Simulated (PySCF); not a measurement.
# H2O: NMR shifts at several levels of theory, part 2 of 2

PySCF 2.14.0. Atoms count from 0. The steps go on from the part before.

**8. Shielding tensors: BP86/def2-SVP**

Job settings and geometry (Å):

```
{"job": {"kind": "nmr", "xc": "BP86", "basis": "def2-SVP", "pop": false}, "charge": 0, "multiplicity": 1}
O      0.004291     0.378521    -0.002555
H     -0.768585    -0.189524    -0.011120
H      0.775774    -0.191535     0.001121
```

Level: GIAO BP86/def2-SVP NMR shielding, non-relativistic, gas phase.

The program printed:

```text
coarse grid: 2328 points
cycle   1  E = -76.2282574564  dE =  6.739e-02  |g| = 7.683e-01  |ddm| = 1.418e+00
cycle   2  E = -76.0108005108  dE =  2.175e-01  |g| = 1.301e+00  |ddm| = 1.405e+00
cycle   3  E = -76.3367789715  dE = -3.260e-01  |g| = 3.364e-02  |ddm| = 9.829e-01
cycle   4  E = -76.3370142465  dE = -2.353e-04  |g| = 6.348e-03  |ddm| = 2.380e-02
cycle   5  E = -76.3370205064  dE = -6.260e-06  |g| = 8.572e-04  |ddm| = 3.161e-03
final grid: 21952 points
cycle   6  E = -76.3582208923  dE = -1.128e-05  |g| = 2.582e-03  |ddm| = 1.016e-02
cycle   7  E = -76.3582192058  dE =  1.686e-06  |g| = 4.015e-03  |ddm| = 4.281e-03
cycle   8  E = -76.3582220534  dE = -2.848e-06  |g| = 2.293e-04  |ddm| = 2.603e-03
cycle   9  E = -76.3582220647  dE = -1.123e-08  |g| = 2.140e-06  |ddm| = 1.752e-04
cycle  10  E = -76.3582220647  dE = -7.816e-13  |g| = 7.381e-07  |ddm| = 2.279e-06
converged SCF energy = -76.3582220647

GIAO shielding tensors (ppm)
atom      isotropic    diamagn.    paramagn.     s11        s22        s33       span
  0 O      340.939     379.088     -38.150    316.885    343.201    362.730     45.845
  1 H       31.744      31.365       0.379     24.795     26.565     43.872     19.076
  2 H       31.743      31.360       0.383     24.795     26.565     43.870     19.075
```

It took 0.2 s on 1 thread, shared host.

This run: δ O0 0.0, H1 0.00 ppm (means over like atoms).

**9. NMR shieldings: OPBE/def2-SVP**

Job settings and geometry (Å):

```
{"job": {"kind": "nmr", "xc": "OPBE", "basis": "def2-SVP", "pop": false}, "charge": 0, "multiplicity": 1}
O      0.004291     0.378521    -0.002555
H     -0.768585    -0.189524    -0.011120
H      0.775774    -0.191535     0.001121
```

Level: GIAO OPBE/def2-SVP NMR shielding, non-relativistic, gas phase.

The program printed:

```text
coarse grid: 2328 points
cycle   1  E = -76.2067143779  dE =  4.505e-02  |g| = 7.207e-01  |ddm| = 1.421e+00
cycle   2  E = -76.0454963010  dE =  1.612e-01  |g| = 1.148e+00  |ddm| = 1.346e+00
cycle   3  E = -76.3036063898  dE = -2.581e-01  |g| = 3.042e-02  |ddm| = 9.241e-01
cycle   4  E = -76.3038013236  dE = -1.949e-04  |g| = 5.394e-03  |ddm| = 2.200e-02
cycle   5  E = -76.3038058854  dE = -4.562e-06  |g| = 8.241e-04  |ddm| = 2.770e-03
final grid: 21952 points
cycle   6  E = -76.3245851555  dE = -4.706e-06  |g| = 1.278e-02  |ddm| = 2.036e-02
cycle   7  E = -76.3245394522  dE =  4.570e-05  |g| = 2.022e-02  |ddm| = 2.129e-02
cycle   8  E = -76.3246142488  dE = -7.480e-05  |g| = 1.999e-04  |ddm| = 1.327e-02
cycle   9  E = -76.3246142571  dE = -8.338e-09  |g| = 8.910e-06  |ddm| = 1.567e-04
cycle  10  E = -76.3246142571  dE = -1.474e-11  |g| = 6.920e-07  |ddm| = 7.096e-06
converged SCF energy = -76.3246142571

GIAO shielding tensors (ppm)
atom      isotropic    diamagn.    paramagn.     s11        s22        s33       span
  0 O      340.563     378.305     -37.742    316.529    342.788    362.374     45.846
  1 H       31.766      31.548       0.218     24.766     26.520     44.013     19.248
  2 H       31.765      31.544       0.221     24.765     26.519     44.011     19.247
```

Run time: 0.2 s. Hardware: 1 thread, shared host.

Key values: δ O0 0.0, H1 0.01 ppm (means over like atoms).

**10. Shielding tensors: KT2/def2-SVP**

Job settings and geometry (Å):

```
{"job": {"kind": "nmr", "xc": "KT2", "basis": "def2-SVP", "pop": false}, "charge": 0, "multiplicity": 1}
O      0.004291     0.378521    -0.002555
H     -0.768585    -0.189524    -0.011120
H      0.775774    -0.191535     0.001121
```

With the program's defaults for keys left out, this is: GIAO KT2/def2-SVP NMR shielding, non-relativistic, gas phase.

The program printed:

```text
coarse grid: 2328 points
cycle   1  E = -77.2381619228  dE =  7.303e-02  |g| = 7.870e-01  |ddm| = 1.431e+00
cycle   2  E = -77.0317642142  dE =  2.064e-01  |g| = 1.271e+00  |ddm| = 1.450e+00
cycle   3  E = -77.3556286863  dE = -3.239e-01  |g| = 2.646e-02  |ddm| = 1.005e+00
cycle   4  E = -77.3557975655  dE = -1.689e-04  |g| = 5.814e-03  |ddm| = 2.528e-02
cycle   5  E = -77.3558029244  dE = -5.359e-06  |g| = 9.120e-04  |ddm| = 2.817e-03
final grid: 21952 points
cycle   6  E = -77.3915115635  dE = -2.573e-05  |g| = 7.841e-03  |ddm| = 2.011e-02
cycle   7  E = -77.3914940314  dE =  1.753e-05  |g| = 1.243e-02  |ddm| = 1.299e-02
cycle   8  E = -77.3915224938  dE = -2.846e-05  |g| = 2.385e-04  |ddm| = 8.090e-03
cycle   9  E = -77.3915225065  dE = -1.269e-08  |g| = 2.568e-05  |ddm| = 1.950e-04
cycle  10  E = -77.3915225066  dE = -1.111e-10  |g| = 7.362e-07  |ddm| = 1.266e-05
converged SCF energy = -77.3915225066

GIAO shielding tensors (ppm)
atom      isotropic    diamagn.    paramagn.     s11        s22        s33       span
  0 O      339.346     379.345     -39.999    316.578    342.958    358.503     41.925
  1 H       31.736      31.376       0.360     24.797     26.674     43.738     18.940
  2 H       31.735      31.371       0.364     24.796     26.674     43.736     18.939
```

Run time: 0.2 s. Hardware: 1 thread, shared host.

Key values: δ O0 0.0, H1 -0.05 ppm (means over like atoms).

**11. Nuclear shieldings: KT3/def2-SVP**

Job settings and geometry (Å):

```
{"job": {"kind": "nmr", "xc": "KT3", "basis": "def2-SVP", "pop": false}, "charge": 0, "multiplicity": 1}
O      0.004291     0.378521    -0.002555
H     -0.768585    -0.189524    -0.011120
H      0.775774    -0.191535     0.001121
```

With the program's defaults for keys left out, this is: GIAO KT3/def2-SVP NMR shielding, non-relativistic, gas phase.

The program printed:

```text
coarse grid: 2328 points
cycle   1  E = -77.1737698017  dE =  6.793e-02  |g| = 7.863e-01  |ddm| = 1.444e+00
cycle   2  E = -76.9669172763  dE =  2.069e-01  |g| = 1.265e+00  |ddm| = 1.531e+00
cycle   3  E = -77.2909858846  dE = -3.241e-01  |g| = 2.872e-02  |ddm| = 1.079e+00
cycle   4  E = -77.2911840418  dE = -1.982e-04  |g| = 5.550e-03  |ddm| = 2.783e-02
cycle   5  E = -77.2911890209  dE = -4.979e-06  |g| = 8.340e-04  |ddm| = 2.798e-03
final grid: 21952 points
cycle   6  E = -77.3240712650  dE = -2.051e-05  |g| = 1.128e-02  |ddm| = 2.290e-02
cycle   7  E = -77.3240351493  dE =  3.612e-05  |g| = 1.780e-02  |ddm| = 1.902e-02
cycle   8  E = -77.3240940682  dE = -5.892e-05  |g| = 2.396e-04  |ddm| = 1.199e-02
cycle   9  E = -77.3240940808  dE = -1.262e-08  |g| = 1.735e-05  |ddm| = 2.047e-04
cycle  10  E = -77.3240940809  dE = -5.411e-11  |g| = 1.195e-06  |ddm| = 1.043e-05
converged SCF energy = -77.3240940809

GIAO shielding tensors (ppm)
atom      isotropic    diamagn.    paramagn.     s11        s22        s33       span
  0 O      337.618     378.371     -40.753    314.445    341.642    356.768     42.323
  1 H       31.829      31.555       0.274     24.913     26.814     43.760     18.848
  2 H       31.828      31.550       0.278     24.912     26.814     43.759     18.847
```

Wall time 0.2 s (1 thread, shared host).

This run: δ O0 0.0, H1 0.01 ppm (means over like atoms).

**12. Nuclear shieldings: B97-D/def2-SVP**

Job settings and geometry (Å):

```
{"job": {"kind": "nmr", "xc": "B97-D", "basis": "def2-SVP", "pop": false}, "charge": 0, "multiplicity": 1}
O      0.004291     0.378521    -0.002555
H     -0.768585    -0.189524    -0.011120
H      0.775774    -0.191535     0.001121
```

Level: GIAO B97-D/def2-SVP NMR shielding, non-relativistic, gas phase.

The program printed:

```text
coarse grid: 2328 points
cycle   1  E = -76.1850056601  dE =  6.575e-02  |g| = 7.739e-01  |ddm| = 1.428e+00
cycle   2  E = -75.9801058021  dE =  2.049e-01  |g| = 1.271e+00  |ddm| = 1.437e+00
cycle   3  E = -76.2966475203  dE = -3.165e-01  |g| = 3.137e-02  |ddm| = 1.003e+00
cycle   4  E = -76.2968652504  dE = -2.177e-04  |g| = 6.139e-03  |ddm| = 2.466e-02
cycle   5  E = -76.2968710074  dE = -5.757e-06  |g| = 9.947e-04  |ddm| = 3.052e-03
final grid: 21952 points
cycle   6  E = -76.3178774409  dE = -1.409e-05  |g| = 1.662e-03  |ddm| = 1.205e-02
cycle   7  E = -76.3178768320  dE =  6.088e-07  |g| = 2.445e-03  |ddm| = 2.707e-03
cycle   8  E = -76.3178779004  dE = -1.068e-06  |g| = 1.768e-04  |ddm| = 1.655e-03
cycle   9  E = -76.3178779067  dE = -6.375e-09  |g| = 5.451e-06  |ddm| = 1.289e-04
cycle  10  E = -76.3178779067  dE = -5.670e-12  |g| = 1.347e-06  |ddm| = 4.760e-06
converged SCF energy = -76.3178779067

GIAO shielding tensors (ppm)
atom      isotropic    diamagn.    paramagn.     s11        s22        s33       span
  0 O      338.811     378.921     -40.110    314.603    340.646    361.182     46.579
  1 H       31.766      31.413       0.353     24.836     26.654     43.807     18.971
  2 H       31.765      31.408       0.356     24.836     26.653     43.805     18.969
```

It took 0.2 s on 1 thread, shared host.

This run: δ O0 0.0, H1 0.15 ppm (means over like atoms).

**13. Shielding tensors: B3LYP/def2-SVP**

Job settings and geometry (Å):

```
{"job": {"kind": "nmr", "xc": "B3LYP", "basis": "def2-SVP", "pop": false}, "charge": 0, "multiplicity": 1}
O      0.004291     0.378521    -0.002555
H     -0.768585    -0.189524    -0.011120
H      0.775774    -0.191535     0.001121
```

Method: GIAO B3LYP/def2-SVP NMR shielding, non-relativistic, gas phase.

The program printed:

```text
coarse grid: 2328 points
cycle   1  E = -76.2508288632  dE =  2.206e-02  |g| = 7.046e-01  |ddm| = 1.396e+00
cycle   2  E = -76.1657516407  dE =  8.508e-02  |g| = 9.784e-01  |ddm| = 1.078e+00
cycle   3  E = -76.3418777770  dE = -1.761e-01  |g| = 2.430e-02  |ddm| = 6.631e-01
cycle   4  E = -76.3419837328  dE = -1.060e-04  |g| = 3.624e-03  |ddm| = 1.416e-02
cycle   5  E = -76.3419858472  dE = -2.114e-06  |g| = 4.062e-04  |ddm| = 2.012e-03
final grid: 21952 points
cycle   6  E = -76.3578680674  dE = -8.307e-06  |g| = 1.116e-03  |ddm| = 7.367e-03
cycle   7  E = -76.3578679285  dE =  1.389e-07  |g| = 1.459e-03  |ddm| = 1.464e-03
cycle   8  E = -76.3578683048  dE = -3.764e-07  |g| = 5.178e-05  |ddm| = 9.112e-04
cycle   9  E = -76.3578683054  dE = -5.121e-10  |g| = 3.396e-06  |ddm| = 3.915e-05
converged SCF energy = -76.3578683054

GIAO shielding tensors (ppm)
atom      isotropic    diamagn.    paramagn.     s11        s22        s33       span
  0 O      343.818     378.918     -35.100    320.791    345.629    365.033     44.242
  1 H       31.507      31.265       0.242     24.472     26.136     43.911     19.439
  2 H       31.506      31.260       0.245     24.472     26.136     43.909     19.438
```

It took 0.2 s on 1 thread, shared host.

Key values: δ O0 0.0, H1 0.37 ppm (means over like atoms).

**14. Run by run: NMR shifts**

Isotropic shieldings (ppm), means over like atoms, with basis size and wall time:

| run | H1 | O0 | functions | time |
| --- | --- | --- | --- | --- |
| X3LYP/6-311+G(2d,p) | 31.60 | 325.8 | 39 | 0.3 s |
| PW91/6-311+G(2d,p) | 31.77 | 326.7 | 39 | 0.4 s |
| HF/def2-SVP | 30.96 | 346.7 | 24 | 0.1 s |
| LDA/def2-SVP | 31.22 | 351.0 | 24 | 0.2 s |
| PBE/def2-SVP | 31.71 | 342.9 | 24 | 0.2 s |
| BLYP/def2-SVP | 31.76 | 341.9 | 24 | 0.2 s |
| BP86/def2-SVP | 31.74 | 340.9 | 24 | 0.2 s |
| OPBE/def2-SVP | 31.77 | 340.6 | 24 | 0.2 s |
| KT2/def2-SVP | 31.74 | 339.3 | 24 | 0.2 s |
| KT3/def2-SVP | 31.83 | 337.6 | 24 | 0.2 s |
| B97-D/def2-SVP | 31.77 | 338.8 | 24 | 0.2 s |
| B3LYP/def2-SVP | 31.51 | 343.8 | 24 | 0.2 s |

**15. Results**

What follows sums up all 2 parts.

| quantity | value |
| --- | --- |
| ¹H shifts against TMS (X3LYP/6-311+G(2d,p), means over atoms taken as alike) | 0.53 ppm |
| shieldings of O (X3LYP/6-311+G(2d,p)) | O0 325.8 ppm |
| range of the shielding of O0 | 325.8 to 351.0 ppm |

In words: Single values in the summary come from the first run of each kind that ended normally (X3LYP/6-311+G(2d,p)), which need not be the best level. At X3LYP/6-311+G(2d,p): Shielding is most anisotropic at O0 (span 62 ppm, paramagnetic term -58 ppm). In ppm, O0 moves most: its shielding spreads over 25.2 ppm, from 325.8 (X3LYP/6-311+G(2d,p)) to 351.0 (LDA/def2-SVP).
